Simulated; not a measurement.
Input for the program: R-r2SCAN/def2-TZVPPD on C2H4 (SMILES C=C) with ghost functions, monomers drawn apart or pushed together. Files ending in .json are basis or fitting sets from the Basis Set Exchange.

Input:
```yaml
crystal:
  periodic: [false, false, false]
  atoms:
    - {symbol: C, position_ang: [0.64345686, -0.25086597, 4.10147241]}
    - {symbol: C, position_ang: [-0.61516467, 0.13680649, 4.28234711]}
    - {symbol: H, position_ang: [0.96813901, -1.25949932, 4.32516240]}
    - {symbol: H, position_ang: [1.39776997, 0.42727325, 3.72172258]}
    - {symbol: H, position_ang: [-0.93540987, 1.14606156, 4.05481520]}
    - {symbol: H, position_ang: [-1.36865186, -0.54015688, 4.66677665]}
basis:
  gaussian:
    orbitals: def2-TZVPPD.json
    ghost_atoms:
      - {symbol: O, position_ang: [1.17233264, -0.93719069, 1.04970580]}
      - {symbol: Se, position_ang: [-0.27466788, -0.30141804, 1.37508466]}
      - {symbol: O, position_ang: [-0.31724838, 1.30349628, 1.21316146]}
hamiltonian:
  xc: {name: r2SCAN}
scf: {lower_state_search: off}
```

Program output:

```
Functional definition: r2SCAN
[...]
these checks for a lower state are left out or cut short: stability, starts, cluster_reference, orbital_swaps, neighbouring_geometries, increment
integrals: 0.25 GiB planned
1363 factors; their error is unknown
mean field: 1.64 GiB planned
mean field evaluation 1: about -2131.4332 eV, gradient 5.1e1 eV
mean field evaluation 2: about -2127.5049 eV, gradient 6.3e1 eV
mean field evaluation 4: about -2137.8179 eV, gradient 5.6e-1 eV
mean field evaluation 8: about -2137.7975 eV, gradient 5.2e-1 eV
mean field evaluation 16: about -2137.7978 eV, gradient 3.0e-6 eV
mean field -2137.79781328 eV, -78.5626205867 hartree, gradient 3.4e-6 eV, S^2 0.000000; 0 other end points of the search recorded, 0 dependent functions left out
reference -2137.79782657 eV, -78.5626210750 hartree; 8, 8 occupied and 271, 271 virtual orbitals, 1363 factors
Total energy: -2137.79782657 eV, -78.5626210750 hartree
Checks for a lower state left out: stability, starts, cluster_reference, orbital_swaps, neighbouring_geometries, increment
```

The calculation finished and met its thresholds.

Cost: about 4 core-seconds (a rough figure).
